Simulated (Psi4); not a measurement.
# [NO2]− (nitrite) at CCSD(T)/def2-TZVPPD

Aim: the energy change on altering one bond length of [NO2]− (nitrite) at CCSD(T)/def2-TZVPPD, from 2 runs. 

The calculation is run with Psi4 1.11.

2 further runs of the same task are left out: 2 set aside as unsound or not needed. Runs told in other sessions of the task aren't counted.

## Step 1: The structure to begin with

[NO2]−: 3 atoms, total charge -1, spin state singlet. SMILES: `O=N[O-]`. Geometry: relaxed at PBE0-D4/def2-TZVPD.

Bond lengths: O1–N2 1.245 Å, N2–O3 1.245 Å. Angles: O1–N2–O3 116.8°.

## Step 2: The energy at CCSD(T)/def2-TZVPPD

Input file no2.xyz:

```xyz
3
NO2
O      0.322840     0.992650     0.287620
N      0.325750    -0.245400     0.151990
O     -0.648590    -0.747260    -0.439610
```

Input file run_ase.py:

```python
import numpy as np
from ase.calculators.psi4 import Psi4
from ase.io import read

mol = read('no2.xyz')
calc = Psi4(atoms=mol, method='ccsd(t)', basis='def2-TZVPPD', memory='2200MB', num_threads=1, charge=-1, multiplicity=1, label='psi4-calc')
calc.psi4.set_options({'puream': True, 'e_convergence': 1e-09, 'd_convergence': 1e-08, 'scf_type': 'pk', 'num_frozen_docc': 3})
mol.calc = calc

print(f'energy: {mol.get_potential_energy():.6f} eV')
```

On the command line:

```bash
$ python run_ase.py
```

psi4-calc.dat:

```text
[...]
  Running in c1 symmetry.
[...]
  Nuclear repulsion =   63.552463700874917
[...]
  Multiplicity = 1
[...]
  Nalpha       = 12
  Nbeta        = 12
[...]
    Number of basis functions: 117
[...]
   @RHF iter   1:  -204.06694656730929   -8.40651e-01   4.57185e-03 ADIIS/DIIS
[...]
   @RHF iter  12:  -204.17431270547908   -1.41256e-11   6.92741e-09 DIIS
[...]
    Orbital Energies [Eh]
    ---------------------
    Doubly Occupied:
       1A    -20.320309     2A    -20.320260     3A    -15.494522
       4A     -1.285010     5A     -1.082883     6A     -0.614203
       7A     -0.438631     8A     -0.430664     9A     -0.392608
      10A     -0.213731    11A     -0.189679    12A     -0.154604
[...]
  @RHF Final Energy:  -204.17431270547908
   => Energetics <=
    Nuclear Repulsion Energy =             63.5524637008749167
    One-Electron Energy =                -413.5793402070399907
    Two-Electron Energy =                 145.8525638006859992
    Total Energy =                       -204.1743127054790818
[...]
 Multipole Moments:
 ------------------------------------------------------------------------------------
     Multipole            Electronic (a.u.)      Nuclear  (a.u.)        Total (a.u.)
 ------------------------------------------------------------------------------------
 L = 1.  Multiply by 2.5417464519 to convert [e a0] to [Debye]
 Dipole X            :          0.1858879           -0.0024168            0.1834711
 Dipole Y            :         -0.1400039            0.0018206           -0.1381832
 Dipole Z            :          0.0867359           -0.0011276            0.0856082
 Magnitude           :                                                    0.2451225
[...]
      * MP2 total energy                      = -204.866184120712120
[...]
      * CCSD total energy                     = -204.855829021320886
[...]
      * CCSD(T) total energy                  = -204.890930810754298
```

The script printed:

```text
energy: -5575.366211 eV
```

It took 56 s on 1 thread of Intel Xeon 6975P-C (Granite Rapids), shared host; peak memory 2 GiB.

## Step 3: The distorted shape, same level

Input file input.in:

```
memory 2200 MB

molecule {
  -1 1
  O      1.102278     1.394120     0.760879
  N      1.105188     0.156070     0.625249
  O     -0.648590    -0.747260    -0.439610
  symmetry c1
}

set globals {
  basis def2-TZVPPD
  puream true
  e_convergence 1e-09
  d_convergence 1e-08
  scf_type pk
  num_frozen_docc 3
}

result, w = energy('ccsd(t)', return_wfn=True)
print_variables()
```

On the command line:

```bash
$ psi4 -n 1 input.in input.out
```

input.out:

```text
[...]
  Running in c1 symmetry.
[...]
  Nuclear repulsion =   48.244072733122458
[...]
  Multiplicity = 1
[...]
  Nalpha       = 12
  Nbeta        = 12
[...]
    Number of basis functions: 117
[...]
   @RHF iter   1:  -203.34100708620292   -1.11340e+00   8.43723e-03 DIIS/ADIIS
[...]
   @RHF iter  21:  -203.98036404604687   -1.73372e-12   6.39686e-09 DIIS
[...]
    Orbital Energies [Eh]
    ---------------------
    Doubly Occupied:
       1A    -20.407841     2A    -20.370531     3A    -15.474787
       4A     -1.243447     5A     -0.947006     6A     -0.677077
       7A     -0.409803     8A     -0.391179     9A     -0.343274
      10A     -0.254084    11A     -0.253412    12A     -0.086216
[...]
  @RHF Final Energy:  -203.98036404604687
   => Energetics <=
    Nuclear Repulsion Energy =             48.2440727331224579
    One-Electron Energy =                -382.7315559942117602
    Two-Electron Energy =                 130.5071192150424508
    Total Energy =                       -203.9803640460468728
[...]
 Multipole Moments:
 ------------------------------------------------------------------------------------
     Multipole            Electronic (a.u.)      Nuclear  (a.u.)        Total (a.u.)
 ------------------------------------------------------------------------------------
 L = 1.  Multiply by 2.5417464519 to convert [e a0] to [Debye]
 Dipole X            :          0.5358373           -0.0049140            0.5309233
 Dipole Y            :          0.4096854            0.0008317            0.4105171
 Dipole Z            :          0.0000000            0.0000000            0.0000000
 Magnitude           :                                                    0.6711213
[...]
      * MP2 total energy                      = -204.673404942656134
[...]
      * CCSD total energy                     = -204.704228857904326
[...]
      * CCSD(T) total energy                  = -204.777790623592153
[...]
```

Run time: 76 s. Hardware: 1 thread of Intel Xeon 6975P-C (Granite Rapids), shared host; peak memory 2 GiB.

## Step 4: What came out

Level: CCSD(T)/def2-TZVPPD, 3 core orbitals frozen.

| quantity | value |
| --- | --- |
| first shape: total energy | -204.89093 Eh |
| first shape: HOMO energy (Hartree–Fock orbitals) | -4.21 eV |
| first shape: LUMO energy (Hartree–Fock orbitals) | 6.50 eV |
| first shape: HOMO–LUMO gap (to an unbound level, set by the basis) | 10.71 eV |
| first shape: correlation energy (3 core orbitals frozen) | -716.6 mEh |
| first shape: (T) correction | -35.10 mEh |
| first shape: T1 diagnostic | 0.025 |
| distorted shape: total energy | -204.77779 Eh |
| distorted shape: HOMO energy (Hartree–Fock orbitals) | -2.35 eV |
| distorted shape: LUMO energy (Hartree–Fock orbitals) | 6.39 eV |
| distorted shape: HOMO–LUMO gap (to an unbound level, set by the basis) | 8.74 eV |
| distorted shape: correlation energy (3 core orbitals frozen) | -797.4 mEh |
| distorted shape: (T) correction | -73.56 mEh |
| distorted shape: T1 diagnostic | 0.096 |
| energy change with the N2–O3 bond stretched from 1.245 to 2.242 Å | 3.079 eV |

With the N2–O3 bond stretched from 1.245 to 2.242 Å the energy rises by 3.08 eV (297 kJ/mol). The first shape isn't relaxed at this level, so the change isn't measured from a minimum. The T1 diagnostic (first shape) of 0.025 is above the customary mark for such species, so a single reference may not serve. The triples (first shape) make up 4.9 % of the correlation energy. The T1 diagnostic (distorted shape) of 0.096 is above the customary mark for such species, so a single reference may not serve. The triples (distorted shape) make up 9.2 % of the correlation energy.
